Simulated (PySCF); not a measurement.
Match the calculated data to a structure.

All candidates are C5H13N.

* Valence photoelectron: vertical ionisation energy: 8.48 eV [ΔSCF CAM-B3LYP/def2-SVPD]
* Couplings: largest of the computed one-bond spin–spin couplings (means over like bonds): 13C–1H +136.9 (×3), 13C–1H +132.0 (×9), 15N–1H -71.0, 13C–13C +38.7 (×3), 15N–13C -5.3, 15N–13C -5.2 Hz [B3LYP/pcJ-1, spin–dipole term left out for some pairs]
* UV, first state: lowest singlet excitation: 5.95 eV (208 nm, f = 0.004) [TDDFT CAM-B3LYP/def2-SVPD]
* Triplet: lowest triplet excitation (Tamm–Dancoff): 5.76 eV [TDA CAM-B3LYP/def2-SVPD]
* Rotational structure: rotational constants A, B, C: 4.374, 2.640, 2.631 GHz [PBE0-D3(BJ)/def2-SVP]
* XPS: C1s 290.2 (×3), C1s 291.2, C1s 291.2, N1s 404.4 eV [ΔSCF SCAN, pcX-2 on the ionised atom, pcseg-1 elsewhere, spin-free X2C]

The electronic properties come from PySCF, for the isolated species, density fitting. Levels stand in brackets. Geometry: PBE0-D3(BJ)/def2-SVP; no solvent, vibrations or thermal averaging.

**Question.** Which candidate is it?
A. `CC(C)N(C)C`
B. `CCCN(C)C`
C. `CCCCNC`
D. `CNC(C)(C)C`

**Answer.** D. It is `CNC(C)(C)C`. Numbering: `[CH3:1][NH:2][C:3]([CH3:4])([CH3:5])[CH3:6]`. Its formula, C5H13N, gives 0 degrees of unsaturation, so no ring and no π bond. The couplings run between: +136.9 Hz, N-methyl carbon [C1] and its hydrogen (with 2 like pairs); +132.0 Hz, methyl carbon [C4] and its hydrogen (with 8 like pairs); -71.0 Hz, secondary amine nitrogen [N2] and its hydrogen; +38.7 Hz, sp3 carbon bound to nitrogen [C3] and methyl carbon [C4] (with 2 like pairs); -5.3 Hz, secondary amine nitrogen [N2] and N-methyl carbon [C1]; -5.2 Hz, secondary amine nitrogen [N2] and sp3 carbon bound to nitrogen [C3]. The core levels belong to: C1s 290.2 eV, methyl carbon [C4/C5/C6]; C1s 291.2 eV, N-methyl carbon [C1]; C1s 291.2 eV, sp3 carbon bound to nitrogen [C3]; N1s 404.4 eV, secondary amine nitrogen [N2]. One atom of each topological class was ionised and stands for its class. The first electron is taken from the HOMO, whose largest Löwdin shares are 0.58 on the secondary amine nitrogen, 0.11 on the N-methyl carbon, 0.07 on the sp3 carbon bound to nitrogen and 0.07 on a methyl carbon. By its constants the optimised geometry is a nearly prolate symmetric top.

The others, at the same levels:
- `CC(C)N(C)C` fails: its computed core binding energies are C1s 290.3 (×2), C1s 291.1, C1s 291.1 (×2), N1s 404.3 eV and smallest rotational constant is 2.381 GHz (against 2.631 GHz).
- `CCCCNC` fails: its computed core binding energies are C1s 290.3, C1s 290.5, C1s 290.5, C1s 291.1, C1s 291.3, N1s 404.6 eV, rotational constant A is 15.812 GHz (against 4.374 GHz) and smallest rotational constant is 1.142 GHz (against 2.631 GHz).
- `CCCN(C)C` fails: its computed core binding energies are C1s 290.4, C1s 290.6, C1s 291.0, C1s 291.2 (×2), N1s 404.5 eV, rotational constant A is 7.301 GHz (against 4.374 GHz) and smallest rotational constant is 1.556 GHz (against 2.631 GHz).

Each candidate is one conformer, not necessarily the lowest. The conformers computed, where there is a choice (atom-mapped SMILES and torsion angles):
- `[CH3:1][NH:2][C:3]([CH3:4])([CH3:5])[CH3:6]`: C1–N2–C3–C4 -59°
- `[CH3:1][CH:2]([CH3:3])[N:4]([CH3:5])[CH3:6]`: C1–C2–N4–C5 -73°
- `[CH3:1][CH2:2][CH2:3][CH2:4][NH:5][CH3:6]`: C1–C2–C3–C4 179°, C2–C3–C4–N5 177°, C3–C4–N5–C6 180°
- `[CH3:1][CH2:2][CH2:3][N:4]([CH3:5])[CH3:6]`: C1–C2–C3–N4 -173°, C2–C3–N4–C5 -66°

Timing: 10 timed runs behind this (inputs of 19 atoms) took 33 to 93 s of wall time each (median 65 s), on one thread of Arm Neoverse V1 (where recorded). For example: PBE0-D3(BJ)/def2-SVP geometry optimisation (4 runs), 52 to 73 s each; B3LYP/pcJ-1 indirect spin-spin coupling, 90 s; TDDFT CAM-B3LYP/def2-SVPD, 93 s. This isn't a like-for-like benchmark. Some hosts were shared with other jobs.
